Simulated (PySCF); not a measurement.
Highest orbital energy against ionisation energy along the alkali metals

Calculated with PySCF 2.14, no spin-orbit coupling. Each cell gives −ε(HOMO) / ΔSCF in eV; NIST values include spin-orbit coupling, (s) semi-empirical, (t) theoretical.

```tsv
species	UHF	LDA	PBE	PBE0	r2SCAN	NIST (lowest levels)
Li (aug-cc-pVTZ-DK, spin-free X2C)	5.343 / 5.343	3.163 / 5.468	3.222 / 5.584	3.827 / 5.568	3.251 / 5.384	5.392
K (aug-cc-pVTZ-X2C, spin-free X2C)	4.032 / 4.023	2.659 / 4.526	2.570 / 4.454	3.012 / 4.386	2.587 / 4.256	4.341
Rb (aug-cc-pVTZ-X2C, spin-free X2C)	3.817 / 3.803	2.547 / 4.397	2.434 / 4.285	2.865 / 4.204	2.474 / 4.079	4.177
Cs (aug-cc-pVTZ-X2C, spin-free X2C)	3.496 / 3.479	2.385 / 4.101	2.262 / 3.975	2.657 / 3.892	2.312 / 3.767	3.894
Fr (aug-cc-pVTZ-X2C, spin-free X2C)	3.605 / 3.576	2.479 / 4.271	2.338 / 4.127	2.748 / 4.039	2.409 / 3.924	4.073
```

How far is −ε(HOMO) from ΔSCF on average for each method, and why?

UHF 0.01 eV; LDA -1.91 eV; PBE -1.92 eV; PBE0 -1.40 eV; r2SCAN -1.68 eV. Hartree-Fock orbital energies lack relaxation and so exceed the ΔSCF value; semilocal functionals have convex E(N) from self-interaction, so their HOMO lies far too high; exact exchange moves hybrids part of the way back.
